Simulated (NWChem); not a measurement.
Isomers of C$_{3}$H$_{9}$N, each optimised at PBE0/def2-SVP with NWChem, gas phase unless a solvent is named. Flexible species stand in one conformer each, which need not be the lowest. Pople sets run with spherical d functions. Relative energies count from the lowest isomer at each level and are electronic, without zero-point energy, on those geometries. Shieldings are non-relativistic GIAO values without spin-orbit effects.

A: CCCN
B: CC(C)N
C: CN(C)C
D: CNCC

```json
[
 {"quantity": "relative energy, Hartree-Fock/def2-TZVP (kcal/mol)", "A": "2.1", "B": "0.0", "C": "[?]", "D": "7.3"},
 {"quantity": "dipole (D), PBE0/def2-SVP", "A": "1.26", "B": "1.28", "C": "[?]", "D": "0.85"},
 {"quantity": "15N shift against ammonia, B3LYP/6-31G* (ppm)", "A": "30.1", "B": "46.4", "C": "[?]", "D": "37.1"}
]
```

Task: Fill in the missing entries.

Result: 
- relative energy, Hartree-Fock/def2-TZVP (kcal/mol), C: 13.3
- dipole (D), PBE0/def2-SVP, C: 0.44
- 15N shift against ammonia, B3LYP/6-31G* (ppm), C: 16.9
